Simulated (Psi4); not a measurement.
# USVWN5/aug-cc-pVDZ run of C3H2N (SMILES [H]/N=[C]/C#C)

What is the energy change on altering one bond length of C3H2N at USVWN5/aug-cc-pVDZ? 

The results are computed with Psi4 1.11.

1 further run of the same task is left out (set aside as unsound or not needed).

## Step 1: The structure to begin with

The species is C3H2N (6 atoms), meant as a doublet with charge 0. As SMILES, `[H]/N=[C]/C#C`. The shape is that of a GFN2-xTB optimisation.

Bond lengths: C1–C2 1.234 Å, C2–C3 1.318 Å, C3–N4 1.224 Å, C1–H5 1.051 Å, N4–H6 1.014 Å. Angles: C1–C2–C3 162.0°, C2–C3–N4 152.5°, C2–C1–H5 157.5°, C3–N4–H6 121.8°.

## Step 2: The energy at USVWN5/aug-cc-pVDZ

The input, calc.inp:

```
memory 1600 MB

molecule m {
  0 2
  C      1.528910     0.134890    -0.963860
  C      0.565090     0.019690    -0.201230
  C     -0.667520    -0.028160     0.262280
  N     -1.483520    -0.174770     1.162930
  H      2.538190     0.156530    -1.256720
  H     -2.481150    -0.108170     0.996590
  symmetry c1
  no_reorient
  no_com
}

set basis aug-cc-pVDZ
set reference uks
set puream true
set e_convergence 1e-09
set d_convergence 1e-08
set scf_type pk
set dft_radial_points 99
set dft_spherical_points 590
set maxiter 200

result, w = energy("scf", dft_functional={"name": "SVWN5", "x_functionals": {"LDA_X": {}}, "c_functionals": {"LDA_C_VWN": {}}}, return_wfn=True)
oeprop(w, "DIPOLE", "MAYER_INDICES", "QUADRUPOLE", title="SCF")
```

Command:

```console
$ psi4 -n 1 calc.inp calc.out
```

calc.out:

```text
[...]
  Running in c1 symmetry.
[...]
  Nuclear repulsion =   83.780191782214857
[...]
  Multiplicity = 2
[...]
  Nalpha       = 14
  Nbeta        = 13
[...]
    Number of basis functions: 110
[...]
   @UKS iter   1:  -168.21908604137010   -1.88420e-01   7.61110e-03 DIIS/ADIIS
[...]
   @UKS iter  15:  -168.62947101371509   -1.50635e-12   2.50457e-09 DIIS
[...]
   @S^2 Observed:                7.538964053E-01
[...]
    Orbital Energies [Eh]
    ---------------------
    Alpha Occupied:
       1A    -13.904597     2A     -9.862841     3A     -9.819108
       4A     -9.816212     5A     -0.868303     6A     -0.725411
       7A     -0.624439     8A     -0.522075     9A     -0.474063
      10A     -0.375269    11A     -0.371225    12A     -0.290920
      13A     -0.277542    14A     -0.158079
    Alpha Virtual:
      15A     -0.114869    16A     -0.026918    17A     -0.005130
      18A      0.002009    19A      0.038284    20A      0.039451
      21A      0.054561    22A      0.059004    23A      0.072741
      24A      0.084064    25A      0.092053    26A      0.095751
[...]
  @UKS Final Energy:  -168.62947101371509
   => Energetics <=
    Nuclear Repulsion Energy =             83.7801917822148567
    One-Electron Energy =                -393.6909704995318293
    Two-Electron Energy =                 163.5476091183235212
    DFT Exchange-Correlation Energy =     -22.2663014147216174
    Empirical Dispersion Energy =           0.0000000000000000
    VV10 Nonlocal Energy =                  0.0000000000000000
    Total Energy =                       -168.6294710137150901
[...]
 Multipole Moments:
 ------------------------------------------------------------------------------------
     Multipole            Electronic (a.u.)      Nuclear  (a.u.)        Total (a.u.)
 ------------------------------------------------------------------------------------
 L = 1.  Multiply by 2.5417464519 to convert [e a0] to [Debye]
 Dipole X            :          3.1937642           -3.3423964           -0.1486322
 Dipole Y            :          0.8386060           -0.7870898            0.0515162
 Dipole Z            :         -4.8954796            4.6553781           -0.2401015
 Magnitude           :                                                    0.2870438
 L = 2.  Multiply by 1.3450342976 to convert [e a0^2] to [Debye ang]
 Quadrupole XX       :       -177.3307650          166.4801412          -10.8506238
 Quadrupole XY       :        -13.8167140           13.9184549            0.1017409
[...]
```

Run time: 19 s. Hardware: 1 thread of Intel Xeon 6975P-C (Granite Rapids), shared host; peak memory 0.54 GiB.

## Step 3: The distorted shape, same level

The input, c3h2n.xyz:

```xyz
6
C3H2N
C      1.818085     0.169453    -1.192672
C      0.565090     0.019690    -0.201230
C     -0.667520    -0.028160     0.262280
N     -1.483520    -0.174770     1.162930
H      2.827365     0.191093    -1.485532
H     -2.481150    -0.108170     0.996590
```

The input, c3h2n.py:

```python
import psi4

psi4.set_memory('1600 MB')
psi4.set_num_threads(1)
psi4.core.set_output_file('psi4.out', False)

with open('c3h2n.xyz') as f:
    atoms = ''.join(f.readlines()[2:])
molecule = psi4.geometry('0 2\n' + atoms + 'symmetry c1')

psi4.set_options({
    'basis': 'aug-cc-pVDZ',
    'reference': 'uks',
    'puream': True,
    'e_convergence': 1e-09,
    'd_convergence': 1e-08,
    'scf_type': 'pk',
    'dft_radial_points': 99,
    'dft_spherical_points': 590,
    'maxiter': 200,
})

energy_value = psi4.energy('scf', dft_functional={"name": "SVWN5", "x_functionals": {"LDA_X": {}}, "c_functionals": {"LDA_C_VWN": {}}}, molecule=molecule)
print(f'scf energy: {energy_value:.10f} Eh')
```

Command:

```console
$ python c3h2n.py
```

psi4.out:

```text
[...]
  Running in c1 symmetry.
[...]
  Nuclear repulsion =   78.317277117101057
[...]
  Multiplicity = 2
[...]
  Nalpha       = 14
  Nbeta        = 13
[...]
    Number of basis functions: 110
[...]
   @UKS iter   1:  -168.05902161230523   -2.93211e-01   8.31256e-03 ADIIS/DIIS
[...]
   @UKS iter  17:  -168.53368343955682   -2.61480e-12   5.49679e-09 DIIS
[...]
   @S^2 Observed:                7.873186275E-01
[...]
    Orbital Energies [Eh]
    ---------------------
    Alpha Occupied:
       1A    -13.906883     2A     -9.886564     3A     -9.874623
       4A     -9.862209     5A     -0.871810     6A     -0.692356
       7A     -0.614979     8A     -0.528975     9A     -0.456921
      10A     -0.372284    11A     -0.366510    12A     -0.266676
      13A     -0.250657    14A     -0.185664
    Alpha Virtual:
      15A     -0.155436    16A     -0.042972    17A     -0.021798
      18A     -0.012631    19A      0.018499    20A      0.028779
      21A      0.041956    22A      0.045318    23A      0.050907
      24A      0.065934    25A      0.076504    26A      0.079890
[...]
  @UKS Final Energy:  -168.53368343955682
   => Energetics <=
    Nuclear Repulsion Energy =             78.3172771171010567
    One-Electron Energy =                -382.6493445134625517
    Two-Electron Energy =                 157.8437401383684175
    DFT Exchange-Correlation Energy =     -22.0453561815637720
    Empirical Dispersion Energy =           0.0000000000000000
    VV10 Nonlocal Energy =                  0.0000000000000000
    Total Energy =                       -168.5336834395568246
[...]
 Multipole Moments:
 ------------------------------------------------------------------------------------
     Multipole            Electronic (a.u.)      Nuclear  (a.u.)        Total (a.u.)
 ------------------------------------------------------------------------------------
 L = 1.  Multiply by 2.5417464519 to convert [e a0] to [Debye]
 Dipole X            :         -0.5068698            0.3230109           -0.1838589
 Dipole Y            :         -0.0341213            0.0937903            0.0596690
 Dipole Z            :          0.2655983           -0.5413638           -0.2757655
 Magnitude           :                                                    0.3367656
[...]
```

The script printed:

```text
scf energy: -168.5336834396 Eh
```

Wall time 21 s (1 thread of Intel Xeon 6975P-C (Granite Rapids), shared host); peak memory 0.54 GiB.

## Step 4: What came out

At USVWN5/aug-cc-pVDZ:

```
                                                         quantity          value
                                        first shape: total energy  -168.62947 Eh
                                       first shape: dipole moment         0.73 D
                  first shape: HOMO energy (highest over α and β)       -4.30 eV
                   first shape: LUMO energy (lowest over α and β)       -3.49 eV
                                                first shape: ⟨S²⟩          0.754
                                    distorted shape: total energy  -168.53368 Eh
                                   distorted shape: dipole moment         0.86 D
              distorted shape: HOMO energy (highest over α and β)       -5.05 eV
               distorted shape: LUMO energy (lowest over α and β)       -4.23 eV
                                            distorted shape: ⟨S²⟩          0.787
energy change with the C1–C2 bond stretched from 1.234 to 1.605 Å       2.607 eV
```

With the C1–C2 bond stretched from 1.234 to 1.605 Å the energy rises by 2.61 eV (60 kcal/mol). The first shape isn't relaxed at this level, so the change isn't measured from a minimum.
